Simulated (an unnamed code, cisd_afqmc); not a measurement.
Species: O, charge 0, triplet.

Total energies in cc-pVQZ, 6 correlated electrons, 1 frozen orbitals. Radicals and triplets start from unrestricted determinants; spin-orbit coupling is neglected. Correlated methods leave the cores frozen. No relativity. The Monte Carlo rows (phaseless AFQMC, CISD trial, step 0.005/hartree) carry one-sigma bars that omit the constraint's bias. Outlying blocks are dropped, and bars are widened where a walk drifts. Over all cases where full CI ran beside it in this data, AFQMC minus full CI had a median of +0.1 mEh and passed +0.4 mEh in a tenth of the cases.

```csv
method,program,energy (Eh),minus AFQMC/CISD (mEh)
HF,unnamed code,-74.81729,176.4 ± 0.1
MP2,unnamed code,-74.97489,18.8 ± 0.1
CCSD,unnamed code,-74.98988,3.8 ± 0.1
CCSD(T),unnamed code,-74.99357,0.2 ± 0.1
AFQMC/CISD,cisd_afqmc,-74.9937 ± 0.0001,0.0
```

The unnamed code is a quantum-chemistry and plane-wave program.
